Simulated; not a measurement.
The pair A = CH2O (SMILES C=O) (first 4 atoms), B = CH2O (SMILES C=O); geometry from B3LYP-D3(BJ)/def2-TZVP.
(charge 0, multiplicity 1):
```xyz
8

C      0.434    -0.154    -0.140
O     -0.145     0.898    -0.222
H     -0.100    -1.121    -0.140
H      1.536    -0.216    -0.081
C     -0.074     0.585     2.862
O      0.492    -0.422     2.527
H     -0.238     0.824     3.928
H     -0.453     1.309     2.118
```

Frozen-core correlation. MP2 and its Hartree–Fock in aug-cc-pVQZ, aug-cc-pVTZ are density fitted.

Run with an electronic-structure code.

The counterpoise-corrected interaction energy is E(AB) − E(A in the pair's basis) − E(B in the pair's basis). Total energies (hartree):

| level | AB | A in the pair's basis | B in the pair's basis |
|---|---|---|---|
| HF/aug-cc-pVTZ | -227.8317332 | -113.9140137 | -113.9141204 |
| MP2/aug-cc-pVTZ | -228.6398492 | -114.3167085 | -114.3165736 |
| HF/aug-cc-pVQZ | -227.8463384 | -113.9213125 | -113.9214326 |
| MP2/aug-cc-pVQZ | -228.7040378 | -114.3486187 | -114.3485372 |
| CCSD(T)/aug-cc-pVTZ | -228.6929499 | -114.3432619 | -114.3431412 |

**Question.** Work out the counterpoise-corrected interaction energy at the basis-set limit: extrapolate the MP2 correlation part as X⁻³, take Hartree–Fock from the larger set, and add the CCSD(T) − MP2 difference of aug-cc-pVTZ.

**Answer.** 
1. Differences (1 hartree = 627.509 kcal/mol): HF/aug-cc-pVTZ -2.258; MP2/aug-cc-pVTZ -4.121; HF/aug-cc-pVQZ -2.255; MP2/aug-cc-pVQZ -4.318; CCSD(T)/aug-cc-pVTZ -4.108.
2. Correlation parts, MP2 less HF: -1.863 in aug-cc-pVTZ (X = 3), -2.064 in aug-cc-pVQZ (X = 4).
3. Limit (4³·(-2.064) − 3³·(-1.863))/(4³ − 3³) = -2.210; with HF/aug-cc-pVQZ it gives -4.465.
4. CCSD(T) less MP2 in aug-cc-pVTZ: 0.013.
Result: -4.45 kcal/mol, against -4.12 at MP2/aug-cc-pVTZ. It is an estimate of this method's limit, not of the exact value.
